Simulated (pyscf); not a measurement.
Thermochemistry of product channels of disilane (H₃Si–SiH₃) + hydroxyl (OH•) on the doublet surface, in kcal/mol, from ωB97M-D3(BJ)/def2-TZVP energies (ideal gas, 1 atm, RRHO with modes under 100 cm⁻¹ raised to 100, one conformer, R ln 2 for rigid chiral ones). PySCF, gas phase, ωB97X-D3(BJ)/def2-SVP geometries.

```
products                                   ΔE  ΔH(298 K)  ΔG(298 K)  ΔG(600 K)
--------------------------------------  -----  ---------  ---------  ---------
disiloxane (H₃Si–O–SiH₃) + H atom (H•)      ?      -56.6      -55.3      -54.0
HO–SiH₂–SiH₂• + hydrogen (H₂)               ?      -43.1      -43.1      -43.6
silanol (HO–SiH₃) + silyl (SiH₃•)       -46.9      -45.8      -47.4          ?
```

Problem. Some entries are withheld; supply them.

Solution. 
- disiloxane (H₃Si–O–SiH₃) + H atom (H•), ΔE: -55.2
- HO–SiH₂–SiH₂• + hydrogen (H₂), ΔE: -42.9
- silanol (HO–SiH₃) + silyl (SiH₃•), ΔG(600 K): -48.8

These are energies of the channels, which say nothing of barriers. HO–SiH₂–SiH₂• lies 22.3 kcal/mol over its isomer •H₂Si–O–SiH₃, and others may lie lower still (electronic energy, ωB97M-D3(BJ)). Left out: orbital degeneracy and the spin-orbit lowering of OH.
